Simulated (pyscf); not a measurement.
PySCF, gas phase, ωB97X-D3(BJ)/def2-SVP geometries.

### Question
PBE/def2-TZVP puts the barrier of HO–SiH₃ (SMILES O[SiH3]) + F–C•(F)–F (SMILES F[C](F)F) -> F–C•(F)–O–SiH₃ (SMILES F[C](F)O[SiH3]) + HF (SMILES F) (four-centre exchange; doublet surface; H–O, C–F broken, C–O, F–H formed) at 50.5 kcal/mol and the reaction energy at -2.2 kcal/mol, from the separated reactants. What do B3LYP-D3(BJ)/def2-TZVP, M06-2X/def2-TZVP, ωB97M-D3(BJ)/def2-TZVP give on the same structures?

### Answer
B3LYP-D3(BJ): ΔE‡ = 55.2 kcal/mol, ΔE = -3.5 kcal/mol; M06-2X: ΔE‡ = 62.4 kcal/mol, ΔE = -4.0 kcal/mol; ωB97M-D3(BJ): ΔE‡ = 58.1 kcal/mol, ΔE = -3.0 kcal/mol. PBE's barrier lies under all of them, by 4.7 to 11.9 kcal/mol. Its reaction energy lies over all of them, by 0.9 to 1.8 kcal/mol. Low barriers are usual for a GGA, whose delocalisation error favours stretched bonds. On the product side the descent ends in a complex (not fully relaxed), 4.2 kcal/mol under the separated species and 67.1 kcal/mol under the saddle at ωB97X-D3(BJ)/def2-TZVP. From the product side, O=C(F)–F + SiH₃• + HF lies, by one bond made or cut, 38.7 kcal/mol under this saddle at ωB97M-D3(BJ). The same reactants have a lower exit, to F–C(F)(F)–O–SiH₃ + H• (barrier +45.9 kcal/mol at ωB97M-D3(BJ), against +58.1 kcal/mol here). One saddle was located; it need not be the lowest between these sides.
